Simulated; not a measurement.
Born–Oppenheimer molecular dynamics of CH2BN (5 atoms, charge 0, multiplicity 1). It starts at the highest image of a converged band. Of that band: The profile has 3 maxima (images 1, 3, 5) with wells between them (images 2, 4): this band takes more than one step, which may be the mechanism or a detour left from its start path. Neighbouring images differ by up to 1.7 eV, so the band resolves the path poorly. A vibrational analysis at the climbing image gives one clearly imaginary mode, 739i cm⁻¹: a first-order saddle point.

These are results of RKS PBE0-D4/def2-SVP, not measurements.

```yaml
ensemble: NVE (velocity Verlet)
time_step: 0.5 fs
steps_asked: 200
starting_velocities_drawn_for: 100 K
seed: 11761
```

Frames 5 fs apart, positions in Å, forces in eV/Å.

Velocities at 20.0 fs (Å/ps):

```
B 1.79 1.87 1.87
C 1.86 -4.34 -0.19
N -3.40 0.91 -1.18
H 1.34 11.52 -1.16
H 4.52 7.48 -0.21
```

```xyz
5
Properties=species:S:1:pos:R:3:forces:R:3 time_fs=20.0 energy_less_start_eV=-0.002 T=105
B -0.834 -0.426 -0.225 -0.63 0.61 -0.01
C 0.479 -0.776 0.211 0.46 -1.02 -0.04
N 0.627 0.464 0.569 -0.56 0.31 -0.23
H -1.896 -0.116 -0.732 0.69 -0.08 0.25
H 1.557 0.822 0.292 0.05 0.17 0.04
5
Properties=species:S:1:pos:R:3:forces:R:3 time_fs=25.0 energy_less_start_eV=-0.096 T=349
B -0.828 -0.409 -0.213 1.01 0.95 0.85
C 0.495 -0.805 0.211 0.90 -0.27 0.29
N 0.606 0.469 0.558 -1.24 -0.85 -1.16
H -1.828 -0.065 -0.716 -0.43 0.21 -0.22
H 1.540 0.858 0.313 -0.23 -0.04 0.25
5
Properties=species:S:1:pos:R:3:forces:R:3 time_fs=30.0 energy_less_start_eV=-0.475 T=1327
B -0.806 -0.367 -0.186 1.09 2.46 0.84
C 0.529 -0.842 0.217 1.48 -0.77 0.61
N 0.562 0.460 0.527 -2.59 -1.76 -2.12
H -1.810 0.021 -0.724 0.21 -0.08 0.28
H 1.487 0.899 0.391 -0.19 0.15 0.39
5
Properties=species:S:1:pos:R:3:forces:R:3 time_fs=35.0 energy_less_start_eV=-1.593 T=4207
B -0.755 -0.273 -0.139 2.11 2.38 0.85
C 0.590 -0.894 0.234 0.22 -0.80 0.36
N 0.477 0.421 0.461 -1.33 -1.56 -1.91
H -1.768 0.096 -0.678 0.14 -0.19 0.38
H 1.363 0.969 0.554 -1.15 0.18 0.32
5
Properties=species:S:1:pos:R:3:forces:R:3 time_fs=40.0 energy_less_start_eV=-1.619 T=4265
B -0.672 -0.138 -0.080 -5.48 -4.04 -3.23
C 0.654 -0.959 0.257 -1.55 0.74 -0.38
N 0.380 0.362 0.370 8.19 3.31 4.08
H -1.712 0.131 -0.554 -0.59 -0.03 0.02
H 0.997 1.085 0.786 -0.57 0.02 -0.48
5
Properties=species:S:1:pos:R:3:forces:R:3 time_fs=45.0 energy_less_start_eV=-1.071 T=2853
B -0.698 -0.084 -0.086 -3.39 -5.06 -2.83
C 0.689 -1.009 0.273 -2.15 2.47 -0.58
N 0.407 0.352 0.341 4.70 2.84 3.97
H -1.783 0.160 -0.420 -0.78 0.14 -0.10
H 0.549 1.204 0.920 1.61 -0.38 -0.45
5
Properties=species:S:1:pos:R:3:forces:R:3 time_fs=50.0 energy_less_start_eV=-0.674 T=1838
B -0.799 -0.137 -0.152 4.49 -0.79 1.34
C 0.681 -1.011 0.278 -2.31 3.24 -0.55
N 0.515 0.389 0.378 -5.07 -2.18 -0.99
H -1.980 0.209 -0.296 1.08 -0.25 -0.01
H 0.430 1.233 0.947 1.82 -0.03 0.21
5
Properties=species:S:1:pos:R:3:forces:R:3 time_fs=55.0 energy_less_start_eV=-0.950 T=2549
B -0.812 -0.211 -0.194 4.49 1.19 2.50
C 0.630 -0.952 0.272 -0.92 1.55 -0.41
N 0.546 0.396 0.403 -5.48 -1.34 -1.14
H -1.975 0.206 -0.191 0.95 -0.32 -0.39
H 0.736 1.232 1.000 0.96 -1.08 -0.56
5
Properties=species:S:1:pos:R:3:forces:R:3 time_fs=60.0 energy_less_start_eV=-1.467 T=3877
B -0.727 -0.262 -0.182 1.62 2.50 1.82
C 0.563 -0.870 0.258 2.05 -4.81 -0.34
N 0.491 0.385 0.410 -1.00 3.05 0.34
H -1.807 0.147 -0.175 -1.12 0.13 -0.71
H 1.220 1.008 0.929 -1.56 -0.87 -1.12
5
Properties=species:S:1:pos:R:3:forces:R:3 time_fs=65.0 energy_less_start_eV=-0.883 T=2378
B -0.625 -0.256 -0.137 -7.10 2.80 -1.32
C 0.538 -0.876 0.239 4.22 -6.15 0.66
N 0.419 0.418 0.423 3.02 2.04 0.62
H -1.786 0.084 -0.313 0.66 -0.41 -0.33
H 1.398 0.630 0.632 -0.80 1.72 0.37
5
Properties=species:S:1:pos:R:3:forces:R:3 time_fs=70.0 energy_less_start_eV=-0.942 T=2527
B -0.644 -0.198 -0.110 -0.90 -1.14 -0.36
C 0.582 -0.989 0.230 -0.62 1.22 0.31
N 0.391 0.482 0.444 2.82 -1.72 -0.50
H -1.707 -0.042 -0.541 -0.97 0.34 -0.20
H 1.402 0.586 0.391 -0.33 1.29 0.75
5
Properties=species:S:1:pos:R:3:forces:R:3 time_fs=75.0 energy_less_start_eV=-0.556 T=1534
B -0.697 -0.156 -0.096 1.48 -1.35 -0.36
C 0.620 -1.086 0.229 -2.55 4.71 0.49
N 0.406 0.518 0.456 0.60 -4.77 -1.74
H -1.744 -0.108 -0.776 0.76 0.42 1.03
H 1.349 0.862 0.326 -0.29 0.99 0.59
```

Of the whole run (100 fs, mean temperature of the second half 2741 K): The conserved energy stayed within 0.9 meV per atom of its start (net change 0.13 meV per atom), so the integration is sound. The system heated up, since it started high on the potential surface and ran downhill. A run of 0.1 ps of so small a system gives no equilibrium averages. The orbitals stay closed-shell, which can raise the energy where a bond breaks towards radicals; this wasn't checked here.

Run time: 4 min on 1 thread of Intel(R) Xeon(R) Processor @ 2.70GHz (shared host), peak memory 0.11 GiB.
